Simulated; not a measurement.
Input for the program: U-r2SCAN/cc-pVTZ on C2H2 (SMILES C#C), a point of a bond scan (R = 1.197 Å).

Input:
```yaml
crystal:
  periodic: [false, false, false]
  atoms:
    - {symbol: C, position_ang: [-0.00000000, -0.00000000, -0.59839536]}
    - {symbol: C, position_ang: [0.00000000, 0.00000000, 0.59839536]}
    - {symbol: H, position_ang: [-0.00000000, -0.00000000, -1.66106504]}
    - {symbol: H, position_ang: [0.00000000, 0.00000000, 1.66106504]}
basis:
  gaussian:
    orbitals: cc-pVTZ
hamiltonian:
  xc: {name: r2SCAN}
magnetization: {spin_polarized: true, initial_magnetization: 0}
```

The log:

```
WARN dft: RAYON_NUM_THREADS=2 ignored (pool sized by the plan → 2); use --threads N
Functional definition: r2SCAN
integrals: 0.01 GiB planned
448 factors; their error is unknown
mean field: 0.22 GiB planned
mean field evaluation 1: about -2098.9075 eV, gradient 3.2e1 eV
mean field evaluation 2: about -2098.1484 eV, gradient 3.3e1 eV
mean field evaluation 4: about -2103.5936 eV, gradient 1.9e-1 eV
mean field evaluation 8: about -2103.5906 eV, gradient 8.1e-2 eV
mean field evaluation 16: about -2103.5906 eV, gradient 1.1e-6 eV
mean field -2103.59057639 eV, -77.3055278174 hartree, gradient 1.1e-6 eV, S^2 0.000000; 0 other end points of the search recorded, 0 dependent functions left out
reference -2103.59058410 eV, -77.3055281007 hartree; 7, 7 occupied and 81, 81 virtual orbitals, 448 factors
Total energy: -2103.59058410 eV, -77.3055281007 hartree
```

The run converged.

Cost: very roughly 2.2 core-seconds.
